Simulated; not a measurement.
Saddle point of C$_{2}$H$_{6}$O$_{3}$, singlet (C₂H₄O₂ (CC(=O)O) + H₂O → C₂H₄O₂ (CC(=O)O) + H₂O; bonds formed: H1–O7, O5–H6; bonds broken: H1–O2, H6–O7), PBE0-D4/def2-TZVP structure:

```
11
angstrom
H -0.0392 1.0521 -1.3027
O -0.0327 -0.1950 -1.1236
C -0.0833 -0.3081 0.1370
C -0.0699 -1.6773 0.7314
O -0.1249 0.6949 0.9090
H -0.1033 1.6716 0.1151
O -0.1117 2.1661 -0.9480
H -0.6626 -2.3560 0.1195
H -0.4326 -1.6551 1.7566
H 0.9603 -2.0429 0.7290
H 0.7000 2.6496 -1.1235
```

Energies are electronic, without zero-point energy. Barriers and step energies count from the start structure reached by relaxing down the imaginary mode; all methods use the PBE0-D4 structures, on which another method's saddle can fall below an end. Basis: def2-TZVPP, with def2-QZVPP for the basis limit; cores frozen in the correlated methods. B3LYP uses VWN-RPA correlation. Extrapolation: Hartree–Fock as exp(−7.88 √X), correlation as X^−2.97.

```csv
method,barrier (kcal/mol),step energy (kcal/mol)
SPW92,?,0.01
PBE-D4,8.49,0.00
BLYP-D4,11.44,0.00
r2SCAN-D4,?,0.00
B97M-V,15.45,0.00
PBE0-D4,11.41,0.00
B3LYP-D4,13.38,0.00
r2SCAN0-D4,12.12,0.00
BHLYP-D4,17.05,0.00
CAM-B3LYP-D4,13.07,0.00
wB97X-V,13.86,0.00
wB97M-V,?,0.00
B2PLYP,13.94,0.00
PBE-QIDH,13.12,0.00
RPA on PBE,13.90,0.00
HF,26.09,-0.01
MP2,13.05,0.00
CCSD,16.80,0.00
CCSD(T),14.70,0.00
```

(1) Fill in the withheld barriers. (To be estimated.)

No T1 diagnostic of these runs exceeds 0.016.

Results:

(1) By the calculation: r2SCAN-D4 9.85; SPW92 1.39; wB97M-V 14.45 kcal/mol. Each is the energy of the saddle less that of the start structure, by the same method.

For comparison, the barrier by CCSD(T) at an estimated basis limit (MP2 extrapolated from triple and quadruple zeta, plus CCSD(T) − MP2 in triple zeta) is 15.18 kcal/mol.

For scale, one of the runs: CCSD(T)/def2-TZVPP, 239 basis functions, launched by `dft run in.yaml --threads 4 --pin off --events-out ev --progress --plain --max-ram 9574MiB`. Hardware: 4 CPU threads of an AMD EPYC 9R45, shared host. Wall time 43 s; peak host memory 5.1 GiB.
